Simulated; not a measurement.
A made-up structure of CClF$_{2}$ (charge +1), singlet:

```
4
angstrom
F -1.1395 -0.8146 -0.3317
C -0.0140 -0.0740 0.0296
F 0.8554 -0.6875 0.9315
Cl 0.2981 1.5761 -0.6294
```

It is relaxed with PBE-D4/def2-SVP and then PBE0-D4/def2-TZVP. Atoms count as bonded within 1.22 times the sum of their covalent radii (H–H: 0.88 Å). The end point is not checked to be a true minimum.

(1) Does its bonding change? (Judge from chemistry; the calculation decides.)

## Answers

(1) Computed: No: no bond forms or breaks.

Where it ends: The first stage lowers the energy by 1.34 eV in 6 steps. It ends as CClF₂ ([F][C]([F])[Cl]), total charge +1:
```
4
angstrom
F -1.0174 -0.7273 -0.2962
C -0.0125 -0.0661 0.0264
F 0.7637 -0.6138 0.8317
Cl 0.2662 1.4072 -0.5619
```

Labels in which every atom is bracketed show which atoms are joined, not bond orders.

For scale, one of the runs: PBE0-D4/def2-TZVP relaxation, 130 basis functions, launched by `dft run in.yaml --threads 2 --pin off --events-out ev --progress --plain --max-ram 4352MiB`. Hardware: 2 CPU threads of an Arm Neoverse V1, shared host. Wall time about 12 s.
